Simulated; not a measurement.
Input (wB97X/def2-TZVPD):

Input:
```yaml
crystal:
  periodic: [false, false, false]
  atoms:
    - {symbol: Si, position_ang: [-0.00000000, -0.00000000, -0.57081981]}
    - {symbol: O, position_ang: [0.00000000, 0.00000000, 0.99893467]}
basis:
  gaussian:
    orbitals: def2-TZVPD
hamiltonian:
  xc: {name: wB97X}
total_charge: -1
magnetization: {spin_polarized: true, initial_magnetization: 1}
```

End of the output:

```
integrals: 0.02 GiB planned
468 factors; their error is unknown
integrals: 0.05 GiB planned
122 factors; integrals over basis functions are off by at most 1.3e-4 eV
mean field: 0.29 GiB planned
mean field evaluation 1: about -9924.1085 eV, gradient 1.2e1 eV
mean field evaluation 2: about -9923.9940 eV, gradient 1.7e1 eV
mean field evaluation 4: about -9924.9139 eV, gradient 8.0e-1 eV
mean field evaluation 8: about -9924.9247 eV, gradient 6.1e-2 eV
mean field evaluation 16: about -9924.9321 eV, gradient 2.2e-4 eV
mean field -9924.93206079 eV, -364.7345258736 hartree, gradient 6.4e-5 eV, S^2 0.756870; 0 other end points of the search recorded, 0 dependent functions left out
reference -9924.93203787 eV, -364.7345250312 hartree; 12, 11 occupied and 71, 72 virtual orbitals, 468 factors
Total energy: -9924.93203787 eV, -364.7345250312 hartree
```
